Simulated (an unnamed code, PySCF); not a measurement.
Stretching the C1–H3 bond in C2H6 (SMILES CC) (multiplicity 1 held, fragments rigid). Energies count from the point at 1.092 Å.
Geometry at that point (charge 0, multiplicity 1):
```xyz
8

C     -0.7587     0.0812    -0.0131
C      0.7587    -0.0812     0.0131
H     -1.2187    -0.6010    -0.7308
H     -1.0444     1.0969    -0.2942
H     -1.1970    -0.1254     0.9654
H      1.0444    -1.0969     0.2942
H      1.2187     0.6010     0.7308
H      1.1970     0.1254    -0.9654
```

Restricted levels (R-, RO-) in cc, def2 and unpolarised 6-31G sets keep to the state of the molecule at rest. Unrestricted levels (U-) break spin symmetry where that is lower. Active spaces are followed from a long bond inwards. Curves can end on different states.

Correlated levels freeze the cores. Rows in 6-31G* carry no dispersion term and start afresh at each structure (6-31G* with six Cartesian d functions).

Codes used: the unnamed code with Gaussian orbitals; PySCF for 6-31G* rows. Each number belongs to the level named beside it.

Energies in kJ/mol.

```
R (Å)  R-BP86/6-31G*  U-r2SCAN/cc-pVTZ  R-SCS-MP2/cc-pVTZ  R-CCSD(T)/cc-pVTZ  FIC-MRCISD on CASSCF(2,2)/cc-pVTZ  FIC-MRCISD+Q on CASSCF(2,2)/cc-pVTZ
-----  -------------  ----------------  -----------------  -----------------  ---------------------------------  -----------------------------------
0.873            132               118                118                119                                119                                  119
0.983             29                23                 23                 24                                 23                                   23
1.092              0                 0                  0                  0                                  0                                    0
1.201             11                15                 16                 15                                 15                                   16
1.310             43                51                 53                 51                                 51                                   51
1.474            108               119                125                119                                119                                  120
1.638            177               192                201                190                                189                                  191
1.911            283               302                319                294                                292                                  294
2.184            370               378                415                371                                367                                  370
2.511            450               422                502                423                                422                                  427
2.948            522               447                577                439                                455                                  461
3.494            577               458                616                410                                467                                  473
```

Doubts at one or more of the structures used: a restricted determinant that unrestricted orbitals would lower (R-BP86/6-31G*, R-SCS-MP2/cc-pVTZ, R-CCSD(T)/cc-pVTZ); a spin-contaminated determinant (U-r2SCAN/cc-pVTZ); other coupled-cluster roots lie near (R-CCSD(T)/cc-pVTZ); T1 above 0.05 (R-CCSD(T)/cc-pVTZ).
